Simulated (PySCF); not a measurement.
How good is the calculation?

Molfile (atoms numbered from 1):
```
C5H6O
     RDKit          3D

 12 12  0  0  0  0  0  0  0  0999 V2000
    1.8996    0.1463    0.1566 C   0  0  0  0  0  0  0  0  0  0  0  0
    0.4202    0.0646    0.0265 C   0  0  0  0  0  0  0  0  0  0  0  0
   -0.4450   -0.9808    0.1538 C   0  0  0  0  0  0  0  0  0  0  0  0
   -1.7419   -0.4574   -0.0812 C   0  0  0  0  0  0  0  0  0  0  0  0
   -1.5672    0.8651   -0.3343 C   0  0  0  0  0  0  0  0  0  0  0  0
   -0.2632    1.1914   -0.2715 O   0  0  0  0  0  0  0  0  0  0  0  0
    2.1751    0.8471    0.9439 H   0  0  0  0  0  0  0  0  0  0  0  0
    2.3440    0.4967   -0.7743 H   0  0  0  0  0  0  0  0  0  0  0  0
    2.3006   -0.8336    0.3963 H   0  0  0  0  0  0  0  0  0  0  0  0
   -0.1951   -1.9964    0.3846 H   0  0  0  0  0  0  0  0  0  0  0  0
   -2.6678   -0.9950   -0.0618 H   0  0  0  0  0  0  0  0  0  0  0  0
   -2.2581    1.6512   -0.5644 H   0  0  0  0  0  0  0  0  0  0  0  0
  1  2  1  0
  2  3  2  0
  3  4  1  0
  4  5  2  0
  5  6  1  0
  6  2  1  0
  1  7  1  0
  1  8  1  0
  1  9  1  0
  3 10  1  0
  4 11  1  0
  5 12  1  0
M  END
```

Published estimates (parent shift plus substituent increments) and measurements: δ ¹H H12 7.25; H11 6.23; H10 5.93 ppm (estimated from measurements, as parent shift plus tabulated substituent increment; solution, not stated per compound (mostly CDCl3 or CCl4); Pretsch, Buehlmann, Badertscher, Structure Determination of Organic Compounds, 4th ed. (2009)).

Averaged over atoms made equivalent by symmetry, fast rotation or ring inversion, non-relativistic, a single conformation, gas phase. Geometry from GFN2-xTB; shielding tensors at PBE0/pcSseg-1 (GIAO); PySCF.

**Question.** What does the calculation give, and how does it compare?

**Answer.** 
Reference values: estimated from measurements, as parent shift plus tabulated substituent increment (solution, not stated per compound (mostly CDCl3 or CCl4); Pretsch, Buehlmann, Badertscher, Structure Determination of Organic Compounds, 4th ed. (2009)).
```tsv
atoms	quantity	reference	computed	computed, scaled
H12	δ ¹H	7.25	7.43	7.11
H11	δ ¹H	6.23	6.52	6.25
H10	δ ¹H	5.93	6.28	6.03
```

Computed shifts are σ(ref) − σ with the named reference compound (TMS for H and C) calculated as an isolated molecule at the same level. The measured values may be among those fitted. Expected solution values come from regression of measured δ (H and C: mostly CDCl3, vs TMS) on computed σ: ¹H: δ = 30.01 − 0.943σ (rms 0.16 ppm, 131 shifts, 0.17 ppm with the 2 outliers that the fit left out). A few per cent of atoms miss by over 2 rms, more outside the fitted compound classes.

**Question.** How far are the unscaled ¹H shifts from the references?

**Answer.** Mean signed difference +0.27 ppm, mean absolute 0.27 ppm over 3 comparisons; the largest is +0.35 ppm at H10 (hydrogen on an aromatic CH).

Time and hardware: the PBE0/pcSseg-1 NMR shielding run behind this (12 atoms in its input) took 11 s of wall time on one thread of Intel Xeon at 2.3 GHz, with a peak memory of 0.67 GiB. The host was shared with other jobs.
